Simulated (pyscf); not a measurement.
Homolytic dissociation enthalpies at 298 K of Ge–N, N–Si bonds in 8 gas-phase molecules, in kJ/mol. PySCF, gas phase, ωB97X-D3(BJ)/def2-SVP geometries. Both columns use the same structures and thermal terms. Rows were drawn at random from the closed-shell molecules with such a bond whose radicals are computed, keep their shape and have no isomer in the data more than 5 kcal/mol lower.

```csv
row,molecule,radicals,B3LYP-D3(BJ)/def2-TZVP,ωB97M-D3(BJ)/def2-TZVP
1,H₃C–Ge(CH₃)(CH₃)–NH₂,H₃C–Ge•(CH₃)–CH₃ + NH₂•,358.2,374.6
2,H₃C–Si(CH₃)(CH₃)–NH₂,H₃C–Si•(CH₃)–CH₃ + NH₂•,434.7,460.7
3,H₂N–Ga(NH₂)–NH–SiH₃,•HN–Ga(NH₂)–NH₂ + SiH₃•,440.9,462.4
4,H₂N–B(NH₂)–NH–GeH₃,•HN–B(NH₂)–NH₂ + GeH₃•,363.2,376.5
5,cyclic H₈B₃GeN₃ (SMILES [GeH3][N]1BNBNB1),GeH₃• + cyclic H₅B₃N₃ (SMILES B1[N]BNBN1) [doublet],384.5,401.0
6,H₂N–Ge(GeH₃)(GeH₃)–GeH₃,NH₂• + H₃Ge–Ge•(GeH₃)–GeH₃,309.9,321.2
7,H₃C–CH₂–N(SiH₃)–CH₂–CH₃,H₃C–CH₂–N•–CH₂–CH₃ + SiH₃•,347.4,367.9
8,H₂N–Al(NH₂)–NH–SiH₃,•HN–Al(NH₂)–NH₂ + SiH₃•,453.1,?
```

Problem. Fit a line that carries the B3LYP-D3(BJ) values to the last column and predict row 8.

Solution. In the 7 complete rows the last column lies 11.3 to 26.0 kJ/mol from B3LYP-D3(BJ) (mean 17.9, median 16.5). Least squares gives y = -16.0 + 1.09·x with residuals of 2.8 kJ/mol (root mean square). For row 8: -16.0 + 1.09 × 453.1 = 477.9 kJ/mol, an extrapolation. The computed value is 473.5 kJ/mol, 4.4 under the line. Elements up to Kr have no core potential and no relativistic terms here.
